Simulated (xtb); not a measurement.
C$_{4}$H$_{5}$, charge -1, triplet, geometry from GFN2-xTB of the parent state (a higher spin typed on purpose: for a closed-shell molecule this is an excited state); GFN0-xTB in xtb.

Input for xtb:
```
$ xtb mol.xyz --gfn 0 --chrg -1 --uhf 2 --json

# file mol.xyz
9

C     -0.00335947    -0.71313637     0.73014498
C      0.05807930     0.67991703     0.79159473
C     -0.05867858    -0.80712934    -0.66134835
C      0.00338121     0.71775244    -0.73487114
H     -0.00697050    -1.47967539     1.51496629
H     -0.48704778     1.36116449     1.45853372
H      0.48642934    -1.49244489    -1.32412223
H      0.89376966     1.13784104    -1.23176299
H     -0.88271553     1.20869220    -1.17073608
```

What the program printed (banner, timings and long lists left out):

```
   ID    Z sym.   atoms
    1    6 C      1-4
    2    1 H      5-9

           -------------------------------------------------
          |                Calculation Setup                |
           -------------------------------------------------

           -------------------------------------------------
          |                 G F N 0 - x T B                 |
           -------------------------------------------------

          ...................................................
          :                      SETUP                      :
          :.................................................:
          :  # basis functions                  26          :
          :  # atomic orbitals                  26          :
          :  # shells                           18          :
          :  # electrons                        22          :
          :  electronic temp.          300.0000000     K    :
          :  accuracy                    1.0000000          :
          :  -> integral cutoff          0.2500000E+02      :
          :  -> integral neglect         0.1000000E-07      :
          ...................................................

         :::::::::::::::::::::::::::::::::::::::::::::::::::::
         ::                     SUMMARY                     ::
         :::::::::::::::::::::::::::::::::::::::::::::::::::::
         :: total energy             -12.403718919254 Eh    ::
         :: gradient norm              0.179699964919 Eh/a0 ::
         :: HOMO-LUMO gap              3.060224621240 eV    ::
         ::.................................................::
         :: H0 energy                -11.473435068565 Eh    ::
         :: repulsion energy           0.175673044926 Eh    ::
         :: electrostat energy        -1.103553254723 Eh    ::
         :: -> Gsolv                   0.000000000000 Eh    ::
         ::    -> Gsasa                0.000000000000 Eh    ::
         ::    -> Gshift               0.000000000000 Eh    ::
         :: dispersion energy         -0.002403640891 Eh    ::
         :: short-range corr.          0.000000000000 Eh    ::
         :: add. restraining           0.000000000000 Eh    ::
         :: total charge              -1.000000000000 e     ::
         :::::::::::::::::::::::::::::::::::::::::::::::::::::

           -------------------------------------------------
          |                Property Printout                |
           -------------------------------------------------

    * Orbital Energies and Occupations

         #    Occupation            Energy/Eh            Energy/eV
      -------------------------------------------------------------
         1        2.0000           -0.6403197             -17.4240
         2        2.0000           -0.6048202             -16.4580
         3        2.0000           -0.6018873             -16.3782
         4        2.0000           -0.5740621             -15.6210
         5        2.0000           -0.5625062             -15.3066
         6        2.0000           -0.5446883             -14.8217
         7        2.0000           -0.5059312             -13.7671
         8        2.0000           -0.4840122             -13.1706
         9        2.0000           -0.4662959             -12.6886
        10        2.0000           -0.4384759             -11.9315
        11        1.0000           -0.3755007             -10.2179
        12        1.0000           -0.2519364              -6.8555 (HOMO)
        13                         -0.1394752              -3.7953 (LUMO)
        14                         -0.1244909              -3.3876
        15                         -0.1217534              -3.3131
        16                         -0.0891591              -2.4261
        17                         -0.0835181              -2.2726
        18                         -0.0196445              -0.5346
        19                          0.0214568               0.5839
        20                          0.1335385               3.6338
        21                          0.1748757               4.7586
        22                          0.2079405               5.6583
        23                          0.2123351               5.7779
       ...                                ...                  ...
        26                          0.6426656              17.4878
      -------------------------------------------------------------
                  HL-Gap            0.1124612 Eh            3.0602 eV
             Fermi-level            0.0000000 Eh            0.0000 eV

     #   Z          covCN         q      C6AA      α(0)
     1   6 C        3.276    -0.116    31.212     8.983
     2   6 C        3.203    -0.284    37.026     9.888
     3   6 C        3.203    -0.284    37.026     9.888
     4   6 C        4.187     0.047    22.094     6.760
     5   1 H        0.924    -0.075     4.748     3.407
     6   1 H        0.923    -0.040     3.851     3.069
     7   1 H        0.923    -0.040     3.851     3.069
     8   1 H        0.923    -0.104     5.719     3.740
     9   1 H        0.923    -0.104     5.719     3.740

 Mol. C6AA /au·bohr⁶  :       1110.228839
 Mol. C8AA /au·bohr⁸  :      25125.408195
 Mol. α(0) /au        :         52.543689

Wiberg/Mayer (AO) data.
largest (>0.10) Wiberg bond orders for each atom

 ---------------------------------------------------------------------------
     #   Z sym  total        # sym  WBO       # sym  WBO       # sym  WBO
 ---------------------------------------------------------------------------
     1   6 C    3.518 --     3 C    1.243     2 C    1.243     5 H    0.965
     2   6 C    3.404 --     1 C    1.243     4 C    1.011     6 H    0.982
                             3 C    0.140
     3   6 C    3.404 --     1 C    1.243     4 C    1.011     7 H    0.982
                             2 C    0.140
     4   6 C    3.987 --     2 C    1.011     3 C    1.011     9 H    0.965
                             8 H    0.965
     5   1 H    0.989 --     1 C    0.965
     6   1 H    1.004 --     2 C    0.982
     7   1 H    1.004 --     3 C    0.982
     8   1 H    1.002 --     4 C    0.965
     9   1 H    1.002 --     4 C    0.965
 ---------------------------------------------------------------------------

Topologies differ in total number of bonds
Writing topology from bond orders to xtbtopo.mol

 dipole moment from electron density (au)
     X       Y       Z
   0.0033   0.6984  -0.7151  total (Debye):    2.541

           -------------------------------------------------
          | TOTAL ENERGY              -12.403718919254 Eh   |
          | GRADIENT NORM               0.179699964919 Eh/α |
          | HOMO-LUMO GAP               3.060224621240 eV   |
           -------------------------------------------------

normal termination of xtb
```
